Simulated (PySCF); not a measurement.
**[BF2]+ (SMILES F[B+]F) at CCSDT/STO-3G**

Aim: the vertical ionisation energy of [BF2]+ at CCSDT/STO-3G, from 2 runs. Input form: a Python script.

Program for the calculation: PySCF 2.14.0.

7 further runs of the same task are left out: 7 set aside as unsound or not needed.

**1. Starting point**

[BF2]+ has 3 atoms, charge +1, and is taken as a singlet. As SMILES, `F[B+]F`. Geometry: relaxed at GFN2-xTB.

Bond lengths: F1–B2 1.219 Å, B2–F3 1.219 Å. Angles: F1–B2–F3 179.9°.

**2. A single-point energy at CCSDT/STO-3G**

calc.py

```python
from pyscf import gto, scf, cc

mol = gto.M(
    atom='''
F      0.618640     2.142704     0.577651
B      0.001398    -0.000605     0.000699
F     -0.620057    -2.142099    -0.578351
''',
    unit='bohr',
    max_memory=1860,
    charge=1,
    verbose=3,
    basis='sto-3g',
)

mf = scf.RHF(mol)
mf.conv_tol = 1e-10
mf.kernel()
if not mf.converged:
    mf = mf.newton().run(mf.mo_coeff, mf.mo_occ)

mycc = cc.CCSDT(mf, frozen=3)
mycc.kernel()
energy = mycc.e_tot
print('E(%s) = %.9f' % ('CCSDT', energy))
```

Launch:

```sh
OMP_NUM_THREADS=1 python calc.py
```

Output:

```text
converged SCF energy = -220.27213799248
_make_eris_incore_RCCSDT

WARN: A large `blksize` is being used, which may cause large memory consumption
      for storing contraction intermediates. If memory is sufficient, consider using
      `pyscf.cc.rccsdt_highm.RCCSDT` instead.

RCCSDT converged
E(RCCSDT) = -220.3987861809076   E_corr = -0.1266481884278271
E_corr(same-spin) = -0.031636400089895
E_corr(oppo-spin) = -0.0950117883379321
E(CCSDT) = -220.398786181
```

It took 1.1 s on 1 thread of Intel Xeon Platinum 8488C (Sapphire Rapids), shared host; peak memory 0.1 GiB.

**3. Doublet [BF2]2+**

geometry.xyz

```xyz
3

F      0.327370     1.133870     0.305680
B      0.000740    -0.000320     0.000370
F     -0.328120    -1.133550    -0.306050
```

job.py

```python
from pyscf import gto, scf, cc

system = gto.M(
    atom='geometry.xyz',
    max_memory=1860,
    basis='sto-3g',
    charge=2,
    spin=1,
    verbose=3,
)

mf = scf.UHF(system)
mf.conv_tol = 1e-10
mf.kernel()
if not mf.converged:
    mf = mf.newton().run(mf.mo_coeff, mf.mo_occ)

mycc = cc.CCSDT(mf, frozen=3)
mycc.kernel()
energy = mycc.e_tot
print('E(%s) = %.9f' % ('CCSDT', energy))
```

Launch:

```sh
OMP_NUM_THREADS=1 python job.py
```

Output:

```text
converged SCF energy = -219.42045602585  <S^2> = 0.93902986  2S+1 = 2.1808529
_make_eris_incore_UCCSDT

WARN: A large `blksize_v_aaa` is being used, which may cause large memory consumption
      for storing contraction intermediates. If memory is sufficient, consider using
      `pyscf.cc.uccsdt_highm.UCCSDT` instead.

WARN: A large `blksize_v_aab` is being used, which may cause large memory consumption
      for storing contraction intermediates. If memory is sufficient, consider using
      `pyscf.cc.uccsdt_highm.UCCSDT` instead.

UCCSDT converged
E(UCCSDT) = -219.5583792734516   E_corr = -0.1379232476015471
E_corr(same-spin) = -0.0364307920770332
E_corr(oppo-spin) = -0.101492455524514
E(CCSDT) = -219.558379273
```

It took 1.5 s on 1 thread of Intel Xeon Platinum 8488C (Sapphire Rapids), shared host; peak memory 0.11 GiB.

**4. Outcome**

At CCSDT/STO-3G, 3 core orbitals frozen:

| quantity | value |
| --- | --- |
| singlet [BF2]+: total energy | -220.39879 Eh |
| singlet [BF2]+: HOMO energy (Hartree–Fock orbitals) | -24.98 eV |
| singlet [BF2]+: LUMO energy (Hartree–Fock orbitals) | -1.62 eV |
| singlet [BF2]+: HOMO–LUMO gap (Hartree–Fock orbitals) | 23.35 eV |
| singlet [BF2]+: correlation energy (3 core orbitals frozen) | -126.6 mEh |
| singlet [BF2]+: T1 diagnostic | 0.021 |
| doublet [BF2]2+: total energy | -219.55838 Eh |
| doublet [BF2]2+: HOMO energy (Hartree–Fock orbitals) (highest over α and β) | -34.01 eV |
| doublet [BF2]2+: LUMO energy (Hartree–Fock orbitals) (lowest over α and β) | -21.31 eV |
| doublet [BF2]2+: correlation energy (3 core orbitals frozen) | -137.9 mEh |
| doublet [BF2]2+: ⟨S²⟩ of the reference determinant | 0.939 |
| doublet [BF2]2+: T1 diagnostic | 0.038 |
| vertical ionisation energy (to the doublet dication) | 22.869 eV |

What this shows: The vertical ionisation energy comes to 22.87 eV (2206 kJ/mol). In a minimal basis such a difference can be off by several eV, whatever the method. The T1 diagnostic (singlet [BF2]+) of 0.021 is above the customary mark for such species, so a single reference may not serve. Mulliken charges (singlet [BF2]+) of the mean-field density run from -0.01 on F1 to +1.02 on B2; they depend strongly on the basis. ⟨S²⟩ (doublet [BF2]2+) is 0.94 where a pure doublet has 0.75: the reference is spin-contaminated.
